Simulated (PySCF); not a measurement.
# N2H3 (hydrazinyl radical) at UB3LYP/STO-3G

What is the vertical ionisation energy of N2H3 (hydrazinyl radical) at UB3LYP/STO-3G? 

The results are computed with PySCF 2.14.0.

7 further runs of the same task are left out: 7 set aside as unsound or not needed.

### Step 1. The molecule

The species is N2H3 (5 atoms), meant as a doublet with charge 0. SMILES: `[NH]N`. The shape is that of a PBE0-D4/def2-TZVP optimisation. This is one conformer, not always the lowest.

Bond lengths: N1–N2 1.338 Å, N1–H3 1.021 Å, N2–H4 1.008 Å, N2–H5 1.012 Å. Angles: N1–N2–H4 113.9°, N1–N2–H5 120.9°, N2–N1–H3 106.1°, H4–N2–H5 114.6°.

### Step 2. The energy at UB3LYP/STO-3G

The input, run.py:

```python
from pyscf import gto, dft

mol = gto.Mole()
mol.atom = '''
N     -0.354513    -1.545890     0.858011
N     -0.243132     0.445238    -0.696270
H      1.435889    -1.797980     1.533078
H     -1.948213     1.119285    -1.209481
H      1.109950     1.779328    -0.485338
'''
mol.max_memory = 1860
mol.unit = 'bohr'
mol.verbose = 3
mol.spin = 1
mol.basis = 'sto-3g'
mol.charge = 0
mol.build()

calc0 = dft.UKS(mol)
calc0.xc = 'b3lyp'
calc0.conv_tol = 1e-10
calc0.grids.level = 5
calc0.kernel()
if not calc0.converged:
    calc0 = calc0.newton().run(calc0.mo_coeff, calc0.mo_occ)

e_tot = calc0.e_tot
print(f'total energy: {e_tot:.8f} hartree')
```

Started as:

```bash
$ OMP_NUM_THREADS=1 python run.py
```

The log of the run:

```text
WARN: HOMO -0.0977575709790999 >= LUMO -0.0977575709790996

converged SCF energy = -109.73924346184  <S^2> = 0.75126556  2S+1 = 2.0012652
total energy: -109.73924346 hartree
```

Run time: 3.6 s. Hardware: 1 thread of Arm Neoverse V1, shared host; peak memory 0.18 GiB.

### Step 3. The singlet cation at the same level

The input, run.py:

```python
from pyscf import gto, dft

system = gto.Mole()
system.atom = [
    ('N', (-0.187600, -0.818050, 0.454040)),
    ('N', (-0.128660, 0.235610, -0.368450)),
    ('H', (0.759840, -0.951450, 0.811270)),
    ('H', (-1.030950, 0.592300, -0.640030)),
    ('H', (0.587360, 0.941580, -0.256830)),
]
system.max_memory = 1860
system.charge = 1
system.basis = 'sto-3g'
system.verbose = 4
system.build()

myscf = dft.RKS(system)
myscf.xc = 'b3lyp'
myscf.conv_tol = 1e-10
myscf.grids.level = 5
myscf.kernel()
if not myscf.converged:
    myscf = myscf.newton().run(myscf.mo_coeff, myscf.mo_occ)

e_tot = myscf.e_tot
print('Final energy', e_tot)
```

Started as:

```bash
$ OMP_NUM_THREADS=1 python run.py
```

The log of the run:

```text
PySCF version 2.14.0

[... 71 lines left out ...]
converged SCF energy = -109.498425521357
Final energy -109.49842552135698
```

Run time: 2.2 s. Hardware: 1 thread of Arm Neoverse V1, shared host; peak memory 0.17 GiB.

### Step 4. Summary of results

Level: UB3LYP/STO-3G.

```
                                          quantity          value
                        doublet N2H3: total energy  -109.73924 Eh
                       doublet N2H3: dipole moment         2.43 D
  doublet N2H3: HOMO energy (highest over α and β)       -2.15 eV
   doublet N2H3: LUMO energy (lowest over α and β)        2.74 eV
                                doublet N2H3: ⟨S²⟩          0.751
                      singlet cation: total energy  -109.49843 Eh
                       singlet cation: HOMO energy      -16.29 eV
                       singlet cation: LUMO energy      -10.85 eV
                     singlet cation: HOMO–LUMO gap        5.45 eV
vertical ionisation energy (to the singlet cation)       6.553 eV
```

What this shows: Removing an electron at fixed nuclei costs 6.55 eV (632 kJ/mol). Only the singlet of the ionised species was computed; a triplet could lie lower. In a minimal basis such a difference can be off by several eV, whatever the method. Mulliken charges (doublet N2H3) run from -0.32 on N2 to +0.22 on H4.
